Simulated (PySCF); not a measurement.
Structure problem from calculated spectra and properties.

Formula: C5H12O.

| Quantity | Value |
| --- | --- |
| Polarisability | 68.6 au [PBE0/def2-SVPD] |
| 13C NMR | chemical shifts (computed TMS as zero) by class: 84.6 (1 C), 61.5 (1 C), 33.5 (1 C), 21.3 (2 C) ppm [GIAO PBE0/pcSseg-1] |
| Couplings | largest of the computed one-bond spin–spin couplings (means over like bonds): 13C–1H +144.4 (×3), 13C–1H +142.6 (×2), 13C–1H +135.7, 13C–1H +131.7 (×6), 13C–13C +39.3, 13C–13C +34.5 (×2), 17O–13C +23.4, 17O–13C +23.2 Hz [B3LYP/pcJ-1, spin–dipole term left out] |
| NMR, other nuclei | isotropic shieldings of nuclei other than C and H, by class: 308 (1 O) ppm [GIAO PBE0/pcSseg-1] |
| Rotational structure | rotational constants A, B, C: 7.105, 1.891, 1.615 GHz [GFN2-xTB] |
| UV, first state | lowest singlet excitation: 6.98 eV (178 nm, f = 0.029) [TDDFT PBE0/def2-SVPD] |

Gas-phase values; electronic properties from PySCF, density fitting. Levels stand in brackets. One conformer (not necessarily the lowest) at the GFN2-xTB geometry, without solvent, vibrations or thermal averaging. NMR classes are plain means over equivalent atoms (diastereotopic ones count apart unless rotation or inversion swaps them), as if these changed places fast.

Task: What is the compound? Reason from the data.

Result: Numbering: `[CH3:1][O:2][CH2:3][CH:4]([CH3:5])[CH3:6]`. Its formula, C5H12O, gives 0 degrees of unsaturation, so no ring and no π bond. 5 carbons fall into 4 classes; from least to most shielded: sp3 carbon bound to oxygen [C3] (84.6 ppm), methoxy carbon [C1] (61.5 ppm), sp3 CH carbon [C4] (33.5 ppm), methyl carbon [C5/C6] (21.3 ppm, 2 C). The other shieldings belong to: 308 ppm, ether oxygen [O2]. The couplings run between: +144.4 Hz, methoxy carbon [C1] and its hydrogen (with 2 like pairs); +142.6 Hz, sp3 carbon bound to oxygen [C3] and its hydrogen (with 1 like pair); +135.7 Hz, sp3 CH carbon [C4] and its hydrogen; +131.7 Hz, methyl carbon [C5] and its hydrogen (with 5 like pairs); +39.3 Hz, sp3 carbon bound to oxygen [C3] and sp3 CH carbon [C4]; +34.5 Hz, sp3 CH carbon [C4] and methyl carbon [C5] (with 1 like pair); +23.4 Hz, ether oxygen [O2] and sp3 carbon bound to oxygen [C3]; +23.2 Hz, ether oxygen [O2] and methoxy carbon [C1]. The optimised geometry has point group C1 and is an asymmetric top. Structure: `COCC(C)C`. Computed isomers that give other values at the same levels: `CC[C@H](C)CO` (13C chemical shifts (computed TMS as zero) by class: 67.2 (1 C), 41.3 (1 C), 26.4 (1 C), 19.9 (1 C), 14.6 (1 C) ppm); `CCCCOC` (13C chemical shifts (computed TMS as zero) by class: 76.2 (1 C), 57.7 (1 C), 32.9 (1 C), 23.7 (1 C), 17.0 (1 C) ppm); `CCC[C@@H](C)O` (13C chemical shifts (computed TMS as zero) by class: 72.8 (1 C), 45.3 (1 C), 28.7 (1 C), 25.2 (1 C), 17.1 (1 C) ppm). The assignments are read from this structure; whether some other isomer fits the data as well wasn't checked.

Conformer computed: `[CH3:1][O:2][CH2:3][CH:4]([CH3:5])[CH3:6]`: C1–O2–C3–C4 -179°, O2–C3–C4–C5 64°.

Wall times with 18 atoms in the input: PBE0/pcSseg-1 NMR shielding (4 runs), 18 to 42 s each; TDDFT PBE0/def2-SVPD, 28 s; B3LYP/pcJ-1 indirect spin-spin coupling, 46 s. They ran on one thread (processor not recorded). Each time covers all that its run computed.
